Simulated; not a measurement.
Start from `C=C(C)OC` and change one atom or group to get `C=C(S)OC`.

PBE0-D4/def2-TZVP geometries, multiplicity 1. Each molecule was computed in one conformer, which needn't be the lowest.

```csv
property,`C=C(C)OC`
LUMO energy (PBE/def2-TZVPP) / eV,0.02
LUMO energy (PBE0/def2-TZVPP) / eV,1.04
size of the dipole moment (ωB97M-V/def2-TZVPP) / D,0.52
HOMO–LUMO gap (PBE/def2-TZVPP) / eV,5.36
LUMO energy (B3LYP/def2-TZVPP) / eV,0.78
size of the dipole moment (PBE/def2-TZVPP) / D,0.53
```

(1) What does the change do to each property? (Best estimate.)

## Answers

(1) The program gave:
| property | `C=C(S)OC` | shift |
| --- | --- | --- |
| LUMO energy (PBE/def2-TZVPP) / eV | -0.66 | -0.68 |
| LUMO energy (PBE0/def2-TZVPP) / eV | 0.33 | -0.71 |
| size of the dipole moment (ωB97M-V/def2-TZVPP) / D | 1.92 | 1.40 |
| HOMO–LUMO gap (PBE/def2-TZVPP) / eV | 4.67 | -0.69 |
| LUMO energy (B3LYP/def2-TZVPP) / eV | 0.08 | -0.70 |
| size of the dipole moment (PBE/def2-TZVPP) / D | 1.93 | 1.40 |

With PBE0 the HOMO rises by 0.07 eV and the LUMO falls by 0.71 eV, so the gap narrows by about 0.78 eV. PBE moves the HOMO by 0.02 eV and ωB97M-V by 0.15 eV. Dipoles are sizes alone; their direction can turn.

B3LYP here is the variant with VWN-RPA as its local correlation; programs differ in this.

Positive LUMOs are unbound, so they and the gaps depend on the basis.

Wall-clock times of runs on species here (11 to 13 atoms): PBE0-D4/def2-TZVPP single point (2 runs), 2.1 to 2.6 s each; B97M-V/def2-TZVPP single point, 8 s; PBE0-D4/def2-TZVP relaxation (2 runs), 17 to 20 s each; PBE0-D4/def2-TZVP vibrational analysis, 2.7 min. They ran on 4 threads of Arm Neoverse V1 or Arm Neoverse V2. The hosts were shared, so the times are rough. The program was a development build.
